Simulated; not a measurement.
# SiNH₅ (built from SMILES N[SiH3]): search for a transition state

Aim: find the saddle point of a 1,1-elimination that is to form N2–H3 and break Si1–N2, Si1–H3, prove it by its vibrations, and relax downhill on both sides to see what it joins.

Program: an electronic-structure code, Gaussian basis. Level of theory: PBE0-D4, def2-SVP first, then def2-TZVP. These are calculated values, not measurements.

114 further runs of the same task are left out: 114 set aside as unsound or not needed.

## 1. Starting geometry

The guess: 7 atoms, charge 0, spin multiplicity 1.

Atoms are counted from 1 here; the program's logs count them from 0.

Bond lengths: Si1–N2 2.004 Å, Si1–H3 1.700 Å, Si1–H4 1.468 Å, Si1–H5 1.468 Å, N2–H3 1.218 Å, N2–H6 1.011 Å, N2–H7 1.011 Å. Angles: N2–Si1–H3 37.3°, N2–Si1–H4 99.1°, N2–Si1–H5 99.2°, H3–Si1–H4 119.2°, H3–Si1–H5 119.4°, H4–Si1–H5 103.3°, Si1–N2–H3 57.7°, Si1–N2–H6 121.1°, Si1–N2–H7 121.0°, H3–N2–H6 118.8°, H3–N2–H7 118.7°, H6–N2–H7 110.5°, Si1–H3–N2 85.1°.

Geometry (Å):

```csv
atom,x (Å),y (Å),z (Å)
Si1,-0.76420,-0.12340,0.84700
N2,0.43250,-0.14880,-0.76020
H3,-0.47110,-0.95130,-0.60800
H4,-1.18860,1.28120,0.79980
H5,0.25780,-0.13240,1.90070
H6,0.34640,0.54960,-1.48580
H7,1.38710,-0.47500,-0.69350
```

Distances that are to change: N2–H3 1.22 Å, Si1–N2 2.00 Å, Si1–H3 1.70 Å.

## 2. Relaxing the guess with the reacting distances held

hold/in.yaml reads:

```yaml
crystal:
  periodic: [false, false, false]
  atoms:
    - {symbol: Si, position_ang: [-0.764200, -0.123400, 0.847000]}
    - {symbol: N, position_ang: [0.432500, -0.148800, -0.760200]}
    - {symbol: H, position_ang: [-0.471100, -0.951300, -0.608000]}
    - {symbol: H, position_ang: [-1.188600, 1.281200, 0.799800]}
    - {symbol: H, position_ang: [0.257800, -0.132400, 1.900700]}
    - {symbol: H, position_ang: [0.346400, 0.549600, -1.485800]}
    - {symbol: H, position_ang: [1.387100, -0.475000, -0.693500]}
basis:
  gaussian: {orbitals: def2-SVP}
hamiltonian: {xc: pbe0, dispersion: d4}
relax: {f_tol: 0.04, max_steps: 150, escape_saddle: false, constraints: [{distance: [1, 2]}, {distance: [0, 1]}, {distance: [0, 2]}]}
```

The run is started by

```bash
$ dft run in.yaml --threads 2 --pin off --events-out ev --progress --plain --max-ram 4352MiB
```

After this run come: Force constants to start from; Saddle search in the small basis; Saddle search in triple zeta; Vibrations at the point found; Relaxing after a step of 0.30 Å one way along the mode; Relaxing after a step of 0.30 Å the other way along the mode.

Q: Predict the outcome of this session. Wanted: imaginary mode; barrier from the start side; barrier from the end side; energy of the step; pairs that change; zero-point energy at the saddle.

**Answer**, as computed:

| quantity | value |
| --- | --- |
| imaginary mode | 1592i cm⁻¹ |
| barrier from the start side | 296.3 kJ/mol |
| barrier from the end side | 150.0 kJ/mol |
| energy of the step | +146.3 kJ/mol |
| pairs that change | N2–H3 formed, Si1–N2 loosened, Si1–H3 broken |
| zero-point energy at the saddle | 1.286 eV |

What this shows: The point has a single imaginary mode (1592i cm⁻¹), as a transition state must. The two relaxations end on the structures that were planned. A bond meant to break is only loosened at the end: the products stay bound as an adduct. At PBE0-D4/def2-TZVP the electronic barrier is 296.3 kJ/mol, about 120 kT at 298 K, and the step runs 146.3 kJ/mol uphill. With so stiff a mode tunnelling counts: Wigner's rough correction is a factor of 3.5 at 298 K. The ends are the nearest minima, not always the lowest complexes.

Time and hardware: 122 of the runs behind this (inputs of 3 to 7 atoms) needed 0.05 to 25 s of wall time each (median 0.93 s), on 2 threads of Arm Neoverse V2. Of these: PBE0-D4/def2-SVP (5 runs, 7 atoms), 0.4 to 16 s each; PBE0-D4/def2-TZVP relaxation (2 runs, 3 to 4 atoms), 1.1 to 1.2 s each; PBE0-D4/def2-TZVP (2 runs, 7 atoms), 9.5 to 12 s each; PBE0-D4/def2-TZVP vibrational analysis (5 runs, 3 to 7 atoms), 1.1 to 25 s each. This isn't a like-for-like benchmark. The hosts were shared, so the times are rough. The program was a development build.
